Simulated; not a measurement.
Results of HSE06 (plane waves, PAW) for hcp Os.

The geometries come from r²SCAN and were not relaxed again under HSE06, which leaves forces of up to 0.45 eV/Å in the slab. This unreconstructed slab of the (0001) face has 6 atoms, two equal faces of 6.493 Å² each and an energy of -68312.4900 eV. A bulk cell of 2 atoms with the same orientation and in-plane k mesh has -22771.7467 eV. Energies are extrapolated to zero smearing.

Numerical settings: plane-wave cutoff 500 eV, 12×12×1 k mesh (along the axes of the cell as run), Fermi–Dirac smearing 0.1 eV, scalar-relativistic PAW data made under PBE.

Worked out: γ = (E_slab − N E_bulk per atom)/2A = [-68312.4900 − 6 × (-22771.7467/2)]/(2 × 6.493) = 0.2118 eV/Å². With 16.022 J/m² per eV/Å² this is 3.39 J/m², or 1.38 eV per surface cell and face.

Note: exact exchange on metals is sensitive to the k mesh and can open a false gap; the run warned that its exchange threshold was loose for the stress.
